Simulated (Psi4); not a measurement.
**Si2NH7 (SMILES [SiH3]N[SiH3]): M06-2X/6-31G(d) (spherical functions)**

What is the vertical ionisation energy of Si2NH7 at M06-2X/6-31G* (spherical functions)? 

The results are computed with Psi4 1.11.

1 further run of the same task is left out (set aside as unsound or not needed).

### 1 Starting point

Si2NH7 has 10 atoms, charge 0, and is taken as a singlet. SMILES: `[SiH3]N[SiH3]`. The coordinates come from a PBE0-D4/def2-TZVP relaxation.

Bond lengths: Si1–N2 1.726 Å, N2–Si3 1.726 Å, Si1–H4 1.484 Å, Si1–H5 1.490 Å, Si1–H6 1.488 Å, N2–H7 1.011 Å, Si3–H8 1.484 Å, Si3–H9 1.488 Å, Si3–H10 1.490 Å. Some angles: Si1–N2–Si3 128.9°, Si1–N2–H7 115.5°, Si3–N2–H7 115.5°, N2–Si1–H4 107.4°, N2–Si1–H5 112.6°, N2–Si1–H6 110.9°, N2–Si3–H8 107.4°, N2–Si3–H9 110.9°, N2–Si3–H10 112.6°, H4–Si1–H5 109.0°.

### 2 The energy at M06-2X/6-31G(d) (spherical functions)

File job.json:

```json
{
 "schema_name": "qcschema_input",
 "schema_version": 1,
 "molecule": {
  "schema_name": "qcschema_molecule",
  "schema_version": 2,
  "symbols": ["Si", "N", "Si", "H", "H", "H", "H", "H", "H", "H"],
  "geometry": [-1.9706064, 1.4331494, -1.66294009, 0.22674824, 0.94563785, 0.69668533, 1.88184597, -1.76738526, 1.42748022, -2.5957467, -1.07196604, -2.75567422, -1.00586342, 3.10927978, -3.70875759, -4.29776633, 2.63344674, -0.63577946, 0.68406196, 2.48931733, 1.72520657, 0.7617297, -3.85936877, -0.06564909, 1.69553787, -2.34896737, 4.17312, 4.62005912, -1.56314366, 0.80630834],
  "molecular_charge": 0,
  "molecular_multiplicity": 1,
  "fix_symmetry": "c1"
 },
 "driver": "energy",
 "model": {
  "method": "m06-2x",
  "basis": "6-31G*"
 },
 "keywords": {
  "reference": "rks",
  "puream": true,
  "e_convergence": 1e-09,
  "d_convergence": 1e-08,
  "scf_type": "pk",
  "dft_radial_points": 99,
  "dft_spherical_points": 590,
  "scf_properties": ["DIPOLE", "WIBERG_LOWDIN_INDICES", "MULLIKEN_CHARGES"]
 }
}
```

Started as:

```bash
psi4 --qcschema job.json -n 1 --memory 2200MB
```

stdout:

```text
[...]
  Running in c1 symmetry.
[...]
  Nuclear repulsion =  156.903590362256068
[...]
  Multiplicity = 1
[...]
  Nalpha       = 21
  Nbeta        = 21
[...]
    Number of basis functions: 64
[...]
   @RKS iter   1:  -637.68208491688188   -4.02320e-01   9.23107e-03 DIIS/ADIIS
[...]
   @RKS iter  10:  -637.84463793412260   -1.36424e-12   2.34995e-09 DIIS
[...]
    Orbital Energies [Eh]
    ---------------------
    Doubly Occupied:
       1A    -67.007314     2A    -67.007308     3A    -14.735804
       4A     -5.555330     5A     -5.555325     6A     -3.863492
       7A     -3.863477     8A     -3.862791     9A     -3.862763
      10A     -3.862327    11A     -3.862320    12A     -0.946880
      13A     -0.627287    14A     -0.608343    15A     -0.509977
      16A     -0.443459    17A     -0.431737    18A     -0.403710
      19A     -0.396774    20A     -0.388383    21A     -0.314699
[...]
  @RKS Final Energy:  -637.84463793412260
   => Energetics <=
    Nuclear Repulsion Energy =            156.9035903622560681
    One-Electron Energy =               -1193.4176813315464187
    Two-Electron Energy =                 423.0923515590331476
    DFT Exchange-Correlation Energy =     -24.4228985238653813
    Empirical Dispersion Energy =           0.0000000000000000
    VV10 Nonlocal Energy =                  0.0000000000000000
    Total Energy =                       -637.8446379341226020
[...]
 Multipole Moments:
 ------------------------------------------------------------------------------------
     Multipole            Electronic (a.u.)      Nuclear  (a.u.)        Total (a.u.)
 ------------------------------------------------------------------------------------
 L = 1.  Multiply by 2.5417464519 to convert [e a0] to [Debye]
 Dipole X            :          0.1826772           -0.0949108            0.0877664
 Dipole Y            :          0.7465168           -0.4571995            0.2893173
 Dipole Z            :          0.5454966           -0.3552558            0.1902408
 Magnitude           :                                                    0.3572100
[...]
  Mulliken Charges: (a.u.)
   Center  Symbol    Alpha    Beta     Spin     Total
       1    SI     6.73154  6.73154  0.00000  0.53692
       2     N     3.95000  3.95000  0.00000 -0.89999
       3    SI     6.73153  6.73153  0.00000  0.53693
       4     H     0.54115  0.54115  0.00000 -0.08230
       5     H     0.54692  0.54692  0.00000 -0.09384
       6     H     0.54546  0.54546  0.00000 -0.09093
       7     H     0.31986  0.31986  0.00000  0.36027
       8     H     0.54115  0.54115  0.00000 -0.08230
       9     H     0.54547  0.54547  0.00000 -0.09093
      10     H     0.54692  0.54692  0.00000 -0.09383
[...]
```

The result, in JSON:

```text
{
 "driver": "energy",
 "model": {
  "method": "m06-2x",
  "basis": "6-31G*"
 },
 "success": true,
 "return_result": -637.8446379341226,
 "properties": {
  "calcinfo_nbasis": 64,
  "calcinfo_nmo": 64,
  "calcinfo_nalpha": 21,
  "calcinfo_nbeta": 21,
  "calcinfo_natom": 10,
  "nuclear_repulsion_energy": 156.90359036225607,
  "return_energy": -637.8446379341226,
  "scf_one_electron_energy": -1193.4176813315464,
  "scf_two_electron_energy": 423.09235155903315,
  "scf_xc_energy": -24.42289852386538,
  "scf_dipole_moment": [0.08776644793643573, 0.28931729078797785, 0.19024082616470128],
  "scf_total_energy": -637.8446379341226,
  "scf_iterations": 10
 }
}
```

It took 43 s on 1 thread of Intel Xeon at 2.70GHz, shared host; peak memory 1.4 GiB.

### 3 The doublet cation, same level

File job.inp:

```
memory 2200 MB

molecule {
  1 2
  Si
  N 1 r2
  Si 2 r3 1 a3
  H 1 r4 2 a4 3 d4
  H 1 r5 4 a5 2 d5
  H 1 r6 4 a6 5 d6
  H 2 r7 1 a7 4 d7
  H 3 r8 2 a8 7 d8
  H 3 r9 8 a9 2 d9
  H 3 r10 8 a10 9 d10

  r2 = 1.725626
  r3 = 1.725629
  a3 = 128.94281
  r4 = 1.483629
  a4 = 107.37908
  d4 = 10.1699
  r5 = 1.489755
  a5 = 108.97528
  d5 = 122.21035
  r6 = 1.488432
  a6 = 109.82499
  d6 = 117.08941
  r7 = 1.010983
  a7 = 115.47104
  d7 = -173.90176
  r8 = 1.483631
  a8 = 107.37706
  d8 = 173.95868
  r9 = 1.488436
  a9 = 109.82301
  d9 = 120.70542
  r10 = 1.489742
  a10 = 108.97874
  d10 = 117.08866
  units angstrom
  symmetry c1
  no_reorient
  no_com
}

set globals {
  basis                6-31G*
  reference            uks
  puream               true
  e_convergence        1e-09
  d_convergence        1e-08
  scf_type             pk
  dft_radial_points    99
  dft_spherical_points 590
  maxiter              100
}

energy_value, wavefunction = energy('m06-2x', return_wfn=True)
oeprop(wavefunction, 'DIPOLE', 'WIBERG_LOWDIN_INDICES', 'MULLIKEN_CHARGES')
```

Started as:

```bash
psi4 job.inp job.out -n 1
```

job.out, cut to the lines that bear on the results:

```text
[...]
  Running in c1 symmetry.
[...]
  Nuclear repulsion =  156.903613821312916
[...]
  Multiplicity = 2
[...]
  Nalpha       = 21
  Nbeta        = 20
[...]
    Number of basis functions: 64
[...]
   @UKS iter   1:  -637.38699227378027   -1.07226e-01   6.84858e-03 DIIS/ADIIS
[...]
   @UKS iter  13:  -637.48899232113843   -2.16005e-12   6.73631e-09 DIIS
[...]
   @S^2 Observed:                7.588765678E-01
[...]
  @UKS Final Energy:  -637.48899232113843
   => Energetics <=
    Nuclear Repulsion Energy =            156.9036138213129163
    One-Electron Energy =               -1183.6786319663024187
    Two-Electron Energy =                 413.5405377233512354
    DFT Exchange-Correlation Energy =     -24.2545118995002227
    Empirical Dispersion Energy =           0.0000000000000000
    VV10 Nonlocal Energy =                  0.0000000000000000
    Total Energy =                       -637.4889923211384257
[...]
 Multipole Moments:
 ------------------------------------------------------------------------------------
     Multipole            Electronic (a.u.)      Nuclear  (a.u.)        Total (a.u.)
 ------------------------------------------------------------------------------------
 L = 1.  Multiply by 2.5417464519 to convert [e a0] to [Debye]
 Dipole X            :          0.1087570            0.0249130            0.1336700
 Dipole Y            :          1.2103061           -0.5289470            0.6813590
 Dipole Z            :          0.5781201           -0.2526658            0.3254543
 Magnitude           :                                                    0.7668366
[...]
  Mulliken Charges: (a.u.)
   Center  Symbol    Alpha    Beta     Spin     Total
       1    SI     6.70626  6.77761 -0.07135  0.51614
       2     N     4.19329  3.42886  0.76443 -0.62215
       3    SI     6.70625  6.77759 -0.07134  0.51615
       4     H     0.50369  0.50124  0.00245 -0.00493
       5     H     0.53659  0.42130  0.11529  0.04211
       6     H     0.52694  0.44253  0.08441  0.03053
       7     H     0.25977  0.28579 -0.02601  0.45444
       8     H     0.50368  0.50127  0.00241 -0.00495
       9     H     0.52698  0.44244  0.08454  0.03058
      10     H     0.53655  0.42138  0.11518  0.04207
[...]
```

Run time: 65 s. Hardware: 1 thread of Intel Xeon at 2.70GHz, shared host; peak memory 1.4 GiB.

### 4 Summary of results

At M06-2X/6-31G* (spherical functions):

| quantity | value |
| --- | --- |
| singlet Si2NH7: total energy | -637.84464 Eh |
| singlet Si2NH7: dipole moment | 0.91 D |
| singlet Si2NH7: HOMO energy | -8.56 eV |
| singlet Si2NH7: LUMO energy | 1.19 eV |
| singlet Si2NH7: HOMO–LUMO gap | 9.75 eV |
| doublet cation: total energy | -637.48899 Eh |
| doublet cation: HOMO energy (highest over α and β) | -15.91 eV |
| doublet cation: LUMO energy (lowest over α and β) | -10.74 eV |
| doublet cation: ⟨S²⟩ | 0.759 |
| vertical ionisation energy (to the doublet cation) | 9.678 eV |

In words: Removing an electron at fixed nuclei costs 9.68 eV (223 kcal/mol). −ε(HOMO) before ionisation, 8.56 eV, is 1.11 eV below this ionisation energy.
